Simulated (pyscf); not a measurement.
## Four-centre exchange: F–WH(F)(F)(F)–F + H₂O -> HO–W(F)(F)(F)(F)–F + H₂

Gas phase, singlet surface, charge 0. Bonds broken: W2–H7, O8–H9. Bonds formed: W2–O8, H7–H9. Optimised with ωB97X-D3(BJ)/def2-SVP in PySCF.

Transition state (Å):

```xyz
10

F     -1.1581    -0.9195     1.9107
W     -0.8401    -0.0212     0.3193
F      0.6274    -1.1272     0.1887
F     -1.7938     1.5077    -0.1602
F     -2.4857    -0.8205    -0.0524
F     -0.0604     1.1732     1.5087
H      0.4325     1.0157    -0.6403
O     -0.7610    -0.3974    -1.7141
H      0.0348     0.5629    -1.3821
H     -1.6189    -0.1972    -2.1221
```

One imaginary mode, 1216i cm⁻¹; descent along it reached the two sides named, in the forms told below.

```
bond   change  reactant side (Å)  saddle  product side
-----  ------  -----------------  ------  ------------
W2–H7  breaks              1.681   1.901           3.8
O8–H9  breaks              0.968   1.291           4.7
W2–O8   forms              2.292   2.069         1.822
H7–H9   forms              2.410   0.956         0.760
```

Electronic energies relative to the separated reactants (kJ/mol):

```json
[
 {"level": "ωB97X-D3(BJ)/def2-TZVP", "barrier": "40.0", "reaction energy": "-141.2", "reverse barrier": "181.2"},
 {"level": "PBE/def2-TZVP", "barrier": "20.9", "reaction energy": "-136.5", "reverse barrier": "157.4"},
 {"level": "r²SCAN/def2-TZVP", "barrier": "11.3", "reaction energy": "-150.5", "reverse barrier": "161.8"},
 {"level": "B3LYP-D3(BJ)/def2-TZVP", "barrier": "40.0", "reaction energy": "-141.2", "reverse barrier": "181.2"},
 {"level": "PBE0-D3(BJ)/def2-TZVP", "barrier": "28.6", "reaction energy": "-132.8", "reverse barrier": "161.3"},
 {"level": "M06-2X/def2-TZVP", "barrier": "43.1", "reaction energy": "-136.9", "reverse barrier": "180.0"},
 {"level": "ωB97M-D3(BJ)/def2-TZVP", "barrier": "45.7", "reaction energy": "-131.5", "reverse barrier": "177.3"},
 {"level": "HF/def2-TZVP", "barrier": "120.2", "reaction energy": "-126.8", "reverse barrier": "246.9"}
]
```

With ωB97M-D3(BJ)/def2-TZVP energies and thermal terms (ideal gas, 1 atm, RRHO with modes under 100 cm⁻¹ raised to 100, one conformer, R ln 2 for rigid chiral ones), in kJ/mol:

```
T (K)   ΔH‡    ΔG‡      ΔH      ΔG
-----  ----  -----  ------  ------
298    39.9   89.9  -147.2  -137.3
600    40.1  140.8  -140.7  -130.0
900    42.7  190.7  -135.9  -125.7
1200   46.0  239.5  -132.4  -122.8
```

On the reactant side the descent ends in an adduct with a O–W contact, 68.2 kJ/mol under the separated species and 108.2 kJ/mol under the saddle at ωB97X-D3(BJ)/def2-TZVP. What is counted as formed (O–W) is already present as a longer contact in the reactant adduct; forming that adduct is a step of its own. One saddle was located; it need not be the lowest between these sides. Elements past Kr carry the def2 core potentials, without spin-orbit coupling.
